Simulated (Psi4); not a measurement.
# One shape, several levels: COF2 (SMILES O=C(F)F)

Wanted: a comparison of 4 runs (B3LYP/6-31G*, USOS-MP2/6-311+G*, CCSD/6-311G*, CCSD/6-311+G**) of COF2. 

The calculation is run with Psi4 1.11.

### 1 The structure to begin with

COF2: 4 atoms, total charge 0, spin state singlet. As SMILES, `O=C(F)F`. The coordinates come from a GFN2-xTB relaxation.

Bond lengths: O1–C2 1.159 Å, C2–F3 1.317 Å, C2–F4 1.317 Å. Angles: O1–C2–F3 126.8°, O1–C2–F4 126.7°, F3–C2–F4 106.5°.

### 2 A single-point energy at B3LYP/6-31G(d) (spherical functions) (run 1)

Contents of input.in:

```
memory 1.6 GB

molecule {
  0 1
  O     -1.243810    -0.157330     0.153910
  C     -0.102510    -0.013170     0.012900
  F      0.851050    -0.823360     0.422470
  F      0.495270     0.993860    -0.589280
  units angstrom
  symmetry c1
}

set {
  basis                6-31G*
  puream               true
  e_convergence        1e-09
  d_convergence        1e-08
  scf_type             pk
  dft_radial_points    99
  dft_spherical_points 590
}

energy_value, wavefunction = energy('b3lyp', return_wfn=True)
oeprop(wavefunction, 'LOWDIN_CHARGES', 'MULLIKEN_CHARGES', 'DIPOLE', title='B3LYP')
print_variables()
```

Started as:

```
$ psi4 input.in input.out -n 1
```

input.out:

```text
[...]
  Running in c1 symmetry.
[...]
  Nuclear repulsion =  120.047493605645485
[...]
  Multiplicity = 1
[...]
  Nalpha       = 16
  Nbeta        = 16
[...]
    Number of basis functions: 56
[...]
   @RKS iter   1:  -312.84707282216186   -6.39993e-02   1.18358e-02 DIIS/ADIIS
[...]
   @RKS iter  11:  -313.00277094463439   -1.59162e-12   5.02899e-09 DIIS
[...]
    Orbital Energies [Eh]
    ---------------------
    Doubly Occupied:
       1A    -24.763569     2A    -24.763363     3A    -19.197145
       4A    -10.444794     5A     -1.332283     6A     -1.258020
       7A     -1.121971     8A     -0.686773     9A     -0.617796
      10A     -0.572520    11A     -0.541087    12A     -0.471343
      13A     -0.470681    14A     -0.449673    15A     -0.401008
      16A     -0.356754
[...]
  @RKS Final Energy:  -313.00277094463439
   => Energetics <=
    Nuclear Repulsion Energy =            120.0474936056454851
    One-Electron Energy =                -670.9286258464753701
    Two-Electron Energy =                 266.1383236668216909
    DFT Exchange-Correlation Energy =     -28.2599623706262442
    Empirical Dispersion Energy =           0.0000000000000000
    VV10 Nonlocal Energy =                  0.0000000000000000
    Total Energy =                       -313.0027709446343920
[...]
 Multipole Moments:
 ------------------------------------------------------------------------------------
     Multipole            Electronic (a.u.)      Nuclear  (a.u.)        Total (a.u.)
 ------------------------------------------------------------------------------------
 L = 1.  Multiply by 2.5417464519 to convert [e a0] to [Debye]
 Dipole X            :          1.5557178           -1.1490408            0.4066770
 Dipole Y            :          0.1961458           -0.1454939            0.0506518
 Dipole Z            :         -0.1920880            0.1423434           -0.0497446
 Magnitude           :                                                    0.4128272
[...]
  Mulliken Charges: (a.u.)
   Center  Symbol    Alpha    Beta     Spin     Total
       1     O     4.15910  4.15910  0.00000 -0.31820
       2     C     2.61044  2.61044  0.00000  0.77911
       3     F     4.61516  4.61516  0.00000 -0.23032
       4     F     4.61530  4.61530  0.00000 -0.23060
   Total alpha = 16.00000, Total beta = 16.00000, Total charge =  0.00000
  Lowdin Charges: (a.u.)
   Center  Symbol    Alpha    Beta     Spin     Total
       1     O     4.05662  4.05662  0.00000 -0.11325
       2     C     2.90342  2.90342  0.00000  0.19316
[...]
```

It took 4.8 s on 1 thread of Intel Xeon 6975P-C (Granite Rapids), shared host; peak memory 0.56 GiB.

### 3 A single-point energy at USOS-MP2/6-311+G(d) (density fitting) (run 2)

Contents of cf2o.xyz:

```xyz
4
CF2O
O     -1.243810    -0.157330     0.153910
C     -0.102510    -0.013170     0.012900
F      0.851050    -0.823360     0.422470
F      0.495270     0.993860    -0.589280
```

Contents of cf2o.py:

```python
import psi4

psi4.set_memory(1600000000)
psi4.set_num_threads(1)
psi4.set_output_file('run.log', False)

with open('cf2o.xyz') as f:
    atoms = ''.join(f.readlines()[2:])
mol = psi4.geometry('0 1\n' + atoms + 'no_reorient\nno_com')

psi4.set_options({
    'basis': '6-311+G*',
    'reference': 'uhf',
    'scf_type': 'df',
    'freeze_core': True,
    'mp2_type': 'df',
})

result, w = psi4.energy("sos-mp2", molecule=mol, return_wfn=True)
print('E =', round(result, 9))
```

Started as:

```
$ python cf2o.py
```

run.log:

```text
[...]
  Running in c1 symmetry.
[...]
  Nuclear repulsion =  120.047493605645499
[...]
  Multiplicity = 1
[...]
  Nalpha       = 16
  Nbeta        = 16
[...]
    Number of basis functions: 88
[...]
   @DF-UHF iter   1:  -311.56924743382388   -5.30423e-01   6.98630e-03 DIIS/ADIIS
[...]
   @DF-UHF iter  12:  -311.70460969384686   -1.19371e-12   5.89279e-09 DIIS
[...]
   @S^2 Observed:               -4.263256415E-14
[...]
    Orbital Energies [Eh]
    ---------------------
    Alpha Occupied:
       1A    -26.392160     2A    -26.391952     3A    -20.629880
       4A    -11.541531     5A     -1.764279     6A     -1.684503
       7A     -1.498077     8A     -0.959010     9A     -0.866951
      10A     -0.818727    11A     -0.808962    12A     -0.725910
      13A     -0.714244    14A     -0.702390    15A     -0.587974
      16A     -0.566922
    Alpha Virtual:
      17A      0.065471    18A      0.094450    19A      0.102103
      20A      0.102875    21A      0.153322    22A      0.259062
      23A      0.269415    24A      0.294694    25A      0.309510
[...]
  @DF-UHF Final Energy:  -311.70460969384686
   => Energetics <=
    Nuclear Repulsion Energy =            120.0474936056454993
    One-Electron Energy =                -670.1972652394715624
    Two-Electron Energy =                 238.4451619399791866
    Total Energy =                       -311.7046096938468622
  UHF NO Occupations:
  HONO-2 :   14  A 2.0000000
  HONO-1 :   15  A 2.0000000
[...]
 Multipole Moments:
 ------------------------------------------------------------------------------------
     Multipole            Electronic (a.u.)      Nuclear  (a.u.)        Total (a.u.)
 ------------------------------------------------------------------------------------
 L = 1.  Multiply by 2.5417464519 to convert [e a0] to [Debye]
 Dipole X            :         -2.5564592            2.9316077            0.3751485
 Dipole Y            :         -0.3254609            0.3719737            0.0465128
 Dipole Z            :          0.3182900           -0.3639801           -0.0456902
 Magnitude           :                                                    0.3807722
[...]
	SCS-MP2 Total Energy (a.u.)        :  -312.41095201000064
	SOS-MP2 Total Energy (a.u.)        :  -312.39588018772787
	SCSN-MP2 Total Energy (a.u.)       :  -312.06495108526946
[...]
	SOS-PI-MP2 Total Energy (a.u.)     :  -312.44905484110330
[...]
	MP2 Total Energy (a.u.)            :  -312.44109565454607
[...]
```

Standard output:

```text
E = -312.395880188
```

Run time: 3.3 s. Hardware: 1 thread of Intel Xeon 6975P-C (Granite Rapids), shared host; peak memory 0.44 GiB.

Run 3 isn't shown in full; the table further down has it.

### 4 A single-point energy at CCSD/6-311+G(d,p) (run 4)

cf2o.xyz is that of step 3.

Contents of run.py:

```python
import numpy as np
from ase.calculators.psi4 import Psi4
from ase.io import read

a = read('cf2o.xyz')
calc = Psi4(atoms=a, method='ccsd', basis='6-311+G**', memory='1600MB', num_threads=1, charge=0, multiplicity=1, label='psi4-calc')
calc.psi4.set_options({'puream': True, 'e_convergence': 1e-09, 'd_convergence': 1e-08, 'scf_type': 'pk', 'num_frozen_docc': 4})
a.calc = calc

print(f'energy: {a.get_potential_energy():.6f} eV')
```

Started as:

```
$ python run.py
```

psi4-calc.dat:

```text
[...]
  Running in c1 symmetry.
[...]
  Nuclear repulsion =  120.047493605645485
[...]
  Multiplicity = 1
[...]
  Nalpha       = 16
  Nbeta        = 16
[...]
    Number of basis functions: 88
[...]
   @RHF iter   1:  -311.56934073177024   -5.30464e-01   6.98633e-03 ADIIS/DIIS
[...]
   @RHF iter  12:  -311.70470258687561    1.13687e-13   5.89148e-09 DIIS
[...]
    Orbital Energies [Eh]
    ---------------------
    Doubly Occupied:
       1A    -26.392153     2A    -26.391944     3A    -20.629871
       4A    -11.541474     5A     -1.764267     6A     -1.684493
       7A     -1.498063     8A     -0.959002     9A     -0.866948
      10A     -0.818730    11A     -0.808962    12A     -0.725907
      13A     -0.714242    14A     -0.702385    15A     -0.587976
      16A     -0.566918
[...]
  @RHF Final Energy:  -311.70470258687561
   => Energetics <=
    Nuclear Repulsion Energy =            120.0474936056454851
    One-Electron Energy =                -670.1977227202654603
    Two-Electron Energy =                 238.4455265277443345
    Total Energy =                       -311.7047025868756123
[...]
 Multipole Moments:
 ------------------------------------------------------------------------------------
     Multipole            Electronic (a.u.)      Nuclear  (a.u.)        Total (a.u.)
 ------------------------------------------------------------------------------------
 L = 1.  Multiply by 2.5417464519 to convert [e a0] to [Debye]
 Dipole X            :          1.5241538           -1.1490408            0.3751129
 Dipole Y            :          0.1920022           -0.1454939            0.0465082
 Dipole Z            :         -0.1880291            0.1423434           -0.0456857
 Magnitude           :                                                    0.3807360
[...]
      * MP2 total energy                      = -312.441210865884727
[...]
      * CCSD total energy                     = -312.439208861562634
```

Standard output:

```text
energy: -8501.903921 eV
```

It took 16 s on 1 thread of Intel Xeon 6975P-C (Granite Rapids), shared host; peak memory 0.61 GiB.

### 5 The series

| run | level | integrals | integral approximation | energy (Eh) | HOMO energy (eV) | LUMO energy (eV) | HOMO–LUMO gap (eV) | wall time |
| --- | --- | --- | --- | --- | --- | --- | --- | --- |
| 1 | B3LYP/6-31G* (spherical functions) | pk | none | -313.002771 | -9.71 | -0.23 | 9.47 | 4.8 s |
| 2 | USOS-MP2/6-311+G* (density fitting) | df | program's default | -312.395880 | -15.43 | 1.78 | 17.21 | 3.3 s |
| 3 | CCSD/6-311G* (density fitting, density fitting for correlation) | df | program's default | -312.426731 | -15.25 | 4.51 | 19.76 | 3.6 s |
| 4 | CCSD/6-311+G** | pk | none | -312.439209 | -15.43 | 1.78 | 17.21 | 16 s |

### 6 Results

| quantity | value |
| --- | --- |
| run 4: total energy | -312.43921 Eh |
| run 4: HOMO energy (Hartree–Fock orbitals) | -15.43 eV |
| run 4: LUMO energy (Hartree–Fock orbitals) | 1.78 eV |
| run 4: HOMO–LUMO gap (Hartree–Fock orbitals) | 17.21 eV |
| run 4: correlation energy (4 core orbitals frozen) | -734.5 mEh |
| run 4: T1 diagnostic | 0.015 |

All runs together took 27 s, the longest 16 s.
